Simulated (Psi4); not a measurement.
# One shape, several levels: triplet C3H3NS

Wanted: a comparison of 6 runs (U-r2SCAN/6-31G*, UBLYP/6-31G*, UPBE/6-31G*, UPBE0/6-31G*, USVWN5/6-31G*, UTPSS/6-31G*) of triplet C3H3NS. 

Program for the calculation: Psi4 1.11.

2 further runs of the same task are left out: 2 set aside as unsound or not needed.

## 1. Starting point

C3H3NS: 8 atoms, total charge 0, spin state triplet. SMILES of the parent species: `c1cscn1`. The coordinates come from a PBE0-D4/def2-TZVP relaxation. That shape belongs to the parent species and isn't relaxed for this state.

Bond lengths: C1–C2 1.361 Å, C2–S3 1.704 Å, S3–C4 1.716 Å, C1–N5 1.363 Å, C4–N5 1.296 Å, C1–H6 1.082 Å, C2–H7 1.079 Å, C4–H8 1.082 Å. Some angles: C1–C2–S3 109.5°, C2–C1–N5 115.8°, C2–S3–C4 89.4°, S3–C4–N5 115.0°, C1–N5–C4 110.4°, C1–C2–H7 128.7°, S3–C2–H7 121.8°, C2–C1–H6 124.8°, N5–C1–H6 119.4°, S3–C4–H8 121.0°.

## 2. A single-point energy at U-r2SCAN/6-31G(d) (spherical functions) (run 1)

job.py

```python
import psi4

psi4.set_memory(1600000000)
psi4.set_num_threads(1)
psi4.core.set_output_file('output.dat', False)

molecule = psi4.geometry("""
0 3
C     -0.59696448     1.50157638     0.88174621
C      1.88311208     0.90782443     0.54556393
S      2.11252483    -1.85571105    -1.09282862
C     -1.12325321    -2.01709367    -1.20961369
N     -2.29167087    -0.16232747    -0.11659610
H     -1.27688794     3.16188975     1.86232510
H      3.53435477     1.93035524     1.16331540
H     -2.06698244    -3.57422799    -2.13935895
units bohr
symmetry c1
""")

options = {'basis': '6-31G*', 'reference': 'uks', 'puream': True, 'e_convergence': 1e-09, 'd_convergence': 1e-08, 'scf_type': 'pk', 'dft_radial_points': 99, 'dft_spherical_points': 590, 'maxiter': 200}
psi4.set_options(options)

e = psi4.energy('r2scan')
print('E =', round(e, 9))
```

Run with:

```console
$ python job.py
```

output.dat:

```text
[...]
  Running in c1 symmetry.
[...]
  Nuclear repulsion =  206.486931497896961
[...]
  Multiplicity = 3
[...]
  Nalpha       = 23
  Nbeta        = 21
[...]
    Number of basis functions: 80
[...]
   @UKS iter   1:  -568.39414243907640    4.39870e-01   9.80907e-03 ADIIS/DIIS
[...]
   @UKS iter  19:  -568.76326909249451   -3.41061e-12   3.97545e-09 DIIS
[...]
   @S^2 Observed:                2.030466687E+00
[...]
  @UKS Final Energy:  -568.76326909249451
   => Energetics <=
    Nuclear Repulsion Energy =            206.4869314978969612
    One-Electron Energy =               -1189.2221676330491391
    Two-Electron Energy =                 463.9502998277880010
    DFT Exchange-Correlation Energy =     -49.9783327851303625
    Empirical Dispersion Energy =           0.0000000000000000
    VV10 Nonlocal Energy =                  0.0000000000000000
    Total Energy =                       -568.7632690924945109
[...]
 Multipole Moments:
 ------------------------------------------------------------------------------------
     Multipole            Electronic (a.u.)      Nuclear  (a.u.)        Total (a.u.)
 ------------------------------------------------------------------------------------
 L = 1.  Multiply by 2.5417464519 to convert [e a0] to [Debye]
 Dipole X            :          0.9191881           -0.5362918            0.3828963
 Dipole Y            :         -1.3817342            1.7049247            0.3231905
 Dipole Z            :         -0.8140576            1.0084070            0.1943495
 Magnitude           :                                                    0.5374322
[...]
```

On the terminal:

```text
E = -568.763269092
```

Wall time 76 s (1 thread of Intel Xeon Platinum 8375C at 2.90GHz (Ice Lake), shared host); peak memory 1.1 GiB.

## 3. Energy and gradient at UBLYP/6-31G(d) (spherical functions) (run 2)

input.dat

```
memory 1600 mb

molecule {
  0 3
  C
  C 1 1.361163
  S 2 1.704418 1 109.4639
  C 3 1.715542 2 89.42383 1 -0.00079
  N 4 1.296219 3 114.98198 2 0.00024
  H 1 1.081966 2 124.80292 3 -179.99337
  H 2 1.078508 1 128.73673 6 0.01365
  H 4 1.081869 5 124.01832 1 179.98931
  symmetry c1
  no_reorient
  no_com
}

set {
  basis 6-31G*
  reference uks
  puream true
  e_convergence 1e-09
  d_convergence 1e-08
  scf_type pk
  dft_radial_points 99
  dft_spherical_points 590
  maxiter 200
}

result, w = gradient('blyp', return_wfn=True)
print_variables()
```

Run with:

```console
$ psi4 -i input.dat -o output.dat -n 1
```

output.dat:

```text
[...]
  Running in c1 symmetry.
[...]
  Nuclear repulsion =  206.486917231565343
[...]
  Multiplicity = 3
[...]
  Nalpha       = 23
  Nbeta        = 21
[...]
    Number of basis functions: 80
[...]
   @UKS iter   1:  -568.30750242549050    5.87261e-01   1.14805e-02 DIIS/ADIIS
[...]
   @UKS iter  19:  -568.80785876979519   -1.02318e-12   1.13194e-09 DIIS
[...]
   @S^2 Observed:                2.009634587E+00
[...]
  @UKS Final Energy:  -568.80785876979519
   => Energetics <=
    Nuclear Repulsion Energy =            206.4869172315653429
    One-Electron Energy =               -1189.3784131527163481
    Two-Electron Energy =                 464.1136086828933003
    DFT Exchange-Correlation Energy =     -50.0299715315375337
    Empirical Dispersion Energy =           0.0000000000000000
    VV10 Nonlocal Energy =                  0.0000000000000000
    Total Energy =                       -568.8078587697951889
[...]
  -Total Gradient:
     Atom            X                  Y                   Z
    ------   -----------------  -----------------  -----------------
       1        0.000000990104     0.032893477751     0.121682502752
       2        0.000001946051    -0.020828873326    -0.093540962636
       3       -0.000004685606     0.015226991399    -0.098027310488
       4        0.000000197206     0.061269386388     0.009695315470
       5       -0.000003044762    -0.084363885788     0.056603631442
       6       -0.000000523441    -0.005291915223     0.005558081334
       7        0.000001377368    -0.004794769910    -0.003598292105
       8        0.000003746512     0.005886739493     0.001638171961
[...]
```

Wall time 36 s (1 thread of Intel Xeon Platinum 8375C at 2.90GHz (Ice Lake), shared host); peak memory 0.76 GiB.

Run 3 isn't shown in full; the table further down has it.

## 4. A single-point energy at UPBE0/6-31G(d) (spherical functions) (run 4)

c3h3ns.dat

```
memory 1.6 GB

molecule {
  0 3
  C     -0.315900     0.794600     0.466600
  C      0.996500     0.480400     0.288700
  S      1.117900    -0.982000    -0.578300
  C     -0.594400    -1.067400    -0.640100
  N     -1.212700    -0.085900    -0.061700
  H     -0.675700     1.673200     0.985500
  H      1.870300     1.021500     0.615600
  H     -1.093800    -1.891400    -1.132100
  symmetry c1
}

set basis 6-31G*
set reference uks
set puream true
set e_convergence 1e-09
set d_convergence 1e-08
set scf_type pk
set dft_radial_points 99
set dft_spherical_points 590
set maxiter 200

result, w = energy('pbe0', return_wfn=True)
oeprop(w, 'WIBERG_LOWDIN_INDICES', 'DIPOLE', 'LOWDIN_CHARGES')
```

Run with:

```console
$ psi4 -n 1 c3h3ns.dat c3h3ns.out
```

c3h3ns.out:

```text
[...]
  Running in c1 symmetry.
[...]
  Nuclear repulsion =  206.486931293216486
[...]
  Multiplicity = 3
[...]
  Nalpha       = 23
  Nbeta        = 21
[...]
    Number of basis functions: 80
[...]
   @UKS iter   1:  -568.28631064291903    3.21648e-01   8.32328e-03 ADIIS/DIIS
[...]
   @UKS iter  18:  -568.54656163127345   -1.70530e-12   7.73305e-09 DIIS
[...]
   @S^2 Observed:                2.024942698E+00
[...]
  @UKS Final Energy:  -568.54656163127345
   => Energetics <=
    Nuclear Repulsion Energy =            206.4869312932164860
    One-Electron Energy =               -1189.2438684835306049
    Two-Electron Energy =                 451.8815103006252230
    DFT Exchange-Correlation Energy =     -37.6711347415844884
    Empirical Dispersion Energy =           0.0000000000000000
    VV10 Nonlocal Energy =                  0.0000000000000000
    Total Energy =                       -568.5465616312734483
[...]
 Multipole Moments:
 ------------------------------------------------------------------------------------
     Multipole            Electronic (a.u.)      Nuclear  (a.u.)        Total (a.u.)
 ------------------------------------------------------------------------------------
 L = 1.  Multiply by 2.5417464519 to convert [e a0] to [Debye]
 Dipole X            :          0.9460681           -0.5362918            0.4097763
 Dipole Y            :         -1.3883462            1.7049247            0.3165784
 Dipole Z            :         -0.8178040            1.0084070            0.1906030
 Magnitude           :                                                    0.5517862
[...]
```

It took 31 s on 1 thread of Intel Xeon Platinum 8375C at 2.90GHz (Ice Lake), shared host; peak memory 0.76 GiB.

Run 5 isn't shown in full; the table further down has it.

## 5. Energy and gradient at UTPSS/6-31G(d) (spherical functions) (run 6)

c3h3ns.xyz

```xyz
8
C3H3NS
C     -0.315900     0.794600     0.466600
C      0.996500     0.480400     0.288700
S      1.117900    -0.982000    -0.578300
C     -0.594400    -1.067400    -0.640100
N     -1.212700    -0.085900    -0.061700
H     -0.675700     1.673200     0.985500
H      1.870300     1.021500     0.615600
H     -1.093800    -1.891400    -1.132100
```

c3h3ns_ase.py

```python
import numpy as np
from ase.calculators.psi4 import Psi4
from ase.io import read

mol = read('c3h3ns.xyz')
calc = Psi4(atoms=mol, method='tpss', basis='6-31G*', memory='1600MB', num_threads=1, charge=0, multiplicity=3, label='psi4-calc', reference='uks')
calc.psi4.set_options({'puream': True, 'e_convergence': 1e-09, 'd_convergence': 1e-08, 'scf_type': 'pk', 'dft_radial_points': 99, 'dft_spherical_points': 590, 'maxiter': 200})
mol.calc = calc

forces = mol.get_forces()
print(f'energy: {mol.get_potential_energy():.6f} eV')
print('forces / eV A^-1')
print(np.round(forces, 5))
```

Run with:

```console
$ python c3h3ns_ase.py
```

psi4-calc.dat:

```text
[...]
  Running in c1 symmetry.
[...]
  Nuclear repulsion =  206.486931293216486
[...]
  Multiplicity = 3
[...]
  Nalpha       = 23
  Nbeta        = 21
[...]
    Number of basis functions: 80
[...]
   @UKS iter   1:  -568.52450774449551    4.89181e-01   1.04185e-02 ADIIS/DIIS
[...]
   @UKS iter  18:  -568.93889858329351   -5.68434e-13   9.78488e-09 DIIS
[...]
   @S^2 Observed:                2.016164931E+00
[...]
  @UKS Final Energy:  -568.93889858329351
   => Energetics <=
    Nuclear Repulsion Energy =            206.4869312932164860
    One-Electron Energy =               -1189.3654031507137461
    Two-Electron Energy =                 464.1078722900840603
    DFT Exchange-Correlation Energy =     -50.1682990158803008
    Empirical Dispersion Energy =           0.0000000000000000
    VV10 Nonlocal Energy =                  0.0000000000000000
    Total Energy =                       -568.9388985832935077
[...]
  -Total Gradient:
     Atom            X                  Y                   Z
    ------   -----------------  -----------------  -----------------
       1        0.131603319449     0.001299999458     0.001629026310
       2       -0.097804076116     0.007876874314     0.004035881592
       3       -0.082662857109     0.031404067254     0.018101440420
       4        0.019733353423     0.046659945597     0.027814922001
       5        0.026890197041    -0.084778971563    -0.050130191579
       6        0.003030198220    -0.002686184959    -0.001574667393
       7       -0.002527408977    -0.001555867047    -0.000941480788
       8        0.001738037181     0.001778111553     0.001063866036
[...]
```

The script printed:

```text
energy: -15481.615994 eV
forces / eV A^-1
[[-6.76731 -0.06685 -0.08377]
 [ 5.02929 -0.40505 -0.20753]
 [ 4.25069 -1.61486 -0.93081]
 [-1.01473 -2.39935 -1.4303 ]
 [-1.38275  4.35951  2.5778 ]
 [-0.15582  0.13813  0.08097]
 [ 0.12996  0.08001  0.04841]
 [-0.08937 -0.09143 -0.05471]]
```

It took 1.7 min on 1 thread of Intel Xeon Platinum 8375C at 2.90GHz (Ice Lake), shared host; peak memory 1.1 GiB.

## 6. Overview of the runs

```csv
run,level,task,properties,energy (Eh),dipole moment (D),HOMO energy (eV),⟨S²⟩,wall time
1,U-r2SCAN/6-31G* (spherical functions),energy,–,-568.763269,1.37,-2.38,2.030,76 s
2,UBLYP/6-31G* (spherical functions),gradient,–,-568.807859,1.30,-1.84,2.010,36 s
3,UPBE/6-31G* (spherical functions),gradient,"(dipole, mayer, lowdin)",-568.499834,1.30,-2.07,2.011,39 s
4,UPBE0/6-31G* (spherical functions),energy,"(wiberg, dipole, lowdin)",-568.546562,1.40,-3.18,2.025,31 s
5,USVWN5/6-31G* (spherical functions),energy,"(dipole, lowdin, wiberg)",-566.002731,1.33,-2.07,2.006,17 s
6,UTPSS/6-31G* (spherical functions),gradient,–,-568.938899,1.34,-2.15,2.016,1.7 min
```

## 7. Summary of results

| quantity | value |
| --- | --- |
| run 6: total energy | -568.93890 Eh |
| run 6: dipole moment | 1.34 D |
| run 6: HOMO energy (highest over α and β) | -2.15 eV |
| run 6: ⟨S²⟩ | 2.016 |
| run 6: largest force on an atom | 6.768 eV/Å |

**Reading.** The dipole moment (its size) runs from 1.30 D (UPBE/6-31G*) to 1.40 D (UPBE0/6-31G*). Totals of different functionals can't be ranked against each other. All runs together took 5 min, the longest 1.7 min.
